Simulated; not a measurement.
Input file:

```yaml
crystal:
  periodic: [false, false, false]
  atoms:
    - {symbol: B, position_ang: [0.000000, 0.235460, 3.313142]}
    - {symbol: C, position_ang: [0.000000, -0.446183, -1.225962]}
    - {symbol: H, position_ang: [0.000000, 0.210723, -2.087179]}
basis:
  gaussian: {orbitals: 6-31G}
correlation: {method: fic_mrcisd_q, electrons: outside_noble_gas, active_space: {window: {electrons: 2, orbitals: 2}}}
```

```sh
$ dft run in.yaml --threads 1 --pin off --events-out ev --progress --plain --max-ram 2393MiB
```

(1) Roughly how long does this take on 1 thread of Arm Neoverse V1, shared host, and how much host memory?

```
285 factors; integrals over basis functions are off by at most 3.1e-4 eV
mean field evaluation 1: about -1699.8001 eV, gradient 1.9e1 eV
mean field evaluation 2: about -1699.7999 eV, gradient 1.9e1 eV
mean field evaluation 4: about -1700.5895 eV, gradient 1.1e1 eV
mean field evaluation 8: about -1700.5895 eV, gradient 1.1e1 eV
mean field evaluation 16: about -1703.3600 eV, gradient 7.6e-5 eV
mean field evaluation 32: about -1703.1196 eV, gradient 5.1e0 eV
mean field evaluation 64: about -1703.3593 eV, gradient 1.4e-1 eV
mean field evaluation 96: about -1703.3600 eV, gradient 3.8e-2 eV
mean field evaluation 128: about -1703.3199 eV, gradient 4.5e-1 eV
mean field evaluation 160: about -1702.9380 eV, gradient 1.4e-1 eV
mean field evaluation 192: about -1703.3600 eV, gradient 9.6e-7 eV
mean field -1703.36001216 eV, -62.5973258678 hartree, gradient 9.6e-7 eV, S^2 0.000000; 13 other end points of the search recorded, 0 dependent functions left out; unrestricted orbitals would lower it
reference -1703.36001216 eV, -62.5973258678 hartree; 6, 6 occupied and 14, 14 virtual orbitals, 285 factors
state -1708.04425279 eV, -62.7694685359 hartree
contracted CI cycle   1: correlation 0.00000000 eV, 0.0000000000 hartree, residual 1.05e1 eV
contracted CI cycle   2: correlation -2.58172208 eV, -0.0948765365 hartree, residual 2.10e0 eV
contracted CI cycle   3: correlation -2.71049828 eV, -0.0996089747 hartree, residual 4.71e-1 eV
contracted CI cycle   4: correlation -2.71588111 eV, -0.0998067899 hartree, residual 1.26e-1 eV
contracted CI cycle   5: correlation -2.71640389 eV, -0.0998260019 hartree, residual 5.56e-2 eV
contracted CI cycle   6: correlation -2.71651268 eV, -0.0998299997 hartree, residual 2.31e-2 eV
contracted CI cycle   7: correlation -2.71652541 eV, -0.0998304675 hartree, residual 8.48e-3 eV
contracted CI cycle   8: correlation -2.71652694 eV, -0.0998305236 hartree, residual 2.80e-3 eV
contracted CI cycle   9: correlation -2.71652714 eV, -0.0998305310 hartree, residual 1.58e-3 eV
contracted CI cycle  10: correlation -2.71652726 eV, -0.0998305353 hartree, residual 1.46e-3 eV
contracted CI cycle  11: correlation -2.71652736 eV, -0.0998305390 hartree, residual 1.18e-3 eV
contracted CI cycle  12: correlation -2.71652741 eV, -0.0998305408 hartree, residual 6.40e-4 eV
state -1708.04425279 eV, -62.7694685359 hartree; corrected -1711.02080338 eV, -62.8788547527 hartree
Total energy: -1711.02080338 eV, -62.8788547527 hartree
```

Natural occupations: 1.0126 0.9874.

## Answers

(1) 0.75 s wall and 0.14 GiB.
